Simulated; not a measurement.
Saddle point of C$_{2}$H$_{6}$FS (charge -1), closed shell ([C₂H₅F ([CH3][CH2][F]) + HS]⁻ → [C₂H₄ ([CH2][CH2]) + HF + HS]⁻; bonds formed: F1–H10, H4–S5; bonds broken: F1–C2, C3–H4, S5–H10), PBE0-D4/def2-TZVPD structure:

```json
{"atom": "F1", "x (Å)": "-1.0981", "y (Å)": "-0.5826", "z (Å)": "1.2045"}
{"atom": "C2", "x (Å)": "0.5523", "y (Å)": "-0.7782", "z (Å)": "0.7284"}
{"atom": "C3", "x (Å)": "0.9721", "y (Å)": "-0.0449", "z (Å)": "-0.3780"}
{"atom": "H4", "x (Å)": "-0.4411", "y (Å)": "0.8567", "z (Å)": "-0.8748"}
{"atom": "S5", "x (Å)": "-1.6613", "y (Å)": "1.5738", "z (Å)": "-1.2222"}
{"atom": "H6", "x (Å)": "0.4425", "y (Å)": "-1.8543", "z (Å)": "0.6184"}
{"atom": "H7", "x (Å)": "0.9194", "y (Å)": "-0.4818", "z (Å)": "1.7079"}
{"atom": "H8", "x (Å)": "1.5192", "y (Å)": "0.8827", "z (Å)": "-0.2446"}
{"atom": "H9", "x (Å)": "1.0291", "y (Å)": "-0.5131", "z (Å)": "-1.3555"}
{"atom": "H10", "x (Å)": "-2.2342", "y (Å)": "0.9417", "z (Å)": "-0.1841"}
```

Energies are electronic, without zero-point energy. Barriers and step energies count from the start structure reached by relaxing down the imaginary mode; all methods use the PBE0-D4 structures, on which another method's saddle can fall below an end. Basis: def2-TZVPPD, with def2-QZVPPD for the basis limit; cores frozen in the correlated methods. B3LYP uses VWN-RPA correlation. Extrapolation: Hartree–Fock as exp(−7.88 √X), correlation as X^−2.97.

```
      method  barrier (kcal/mol)  step energy (kcal/mol)
       SPW92               28.90                    0.67
      PBE-D4               30.81                   -2.88
     BLYP-D4               30.41                   -5.53
   r2SCAN-D4               35.42                   -0.67
      B97M-V               39.74                    1.20
     PBE0-D4               39.36                    0.12
    B3LYP-D4               37.42                   -2.85
  r2SCAN0-D4                   ?                    1.11
    BHLYP-D4               46.91                    0.64
CAM-B3LYP-D4               41.15                   -0.74
     wB97X-V               43.68                    1.58
     wB97M-V                   ?                   -0.46
      B2PLYP               39.65                   -2.83
    PBE-QIDH               43.94                    0.94
  RPA on PBE               41.03                   -1.69
          HF               62.91                    2.76
         MP2                   ?                   -2.63
        CCSD               47.38                   -1.01
     CCSD(T)               42.99                   -2.27
```

(1) Fill in the withheld barriers. (Judge from chemistry; the value comes from the calculation.)

T1 diagnostic: at most 0.016.

## Answers

(1) By the calculation: wB97M-V 42.32; r2SCAN0-D4 41.89; MP2 40.56 kcal/mol. Each is the energy of the saddle less that of the start structure, by the same method.

For comparison, the barrier by CCSD(T) at an estimated basis limit (MP2 extrapolated from triple and quadruple zeta, plus CCSD(T) − MP2 in triple zeta) is 42.99 kcal/mol.

Labels in which every atom is bracketed show which atoms are joined, not bond orders.

For scale, one of the runs: CCSD(T)/def2-TZVPPD, 267 basis functions, launched by `dft run in.yaml --threads 4 --pin off --events-out ev --progress --plain --max-ram 9574MiB`. Hardware: 4 CPU threads of a Oxide Virtual Turin-like, shared host. Wall time 2.1 min; peak host memory 6.8 GiB.
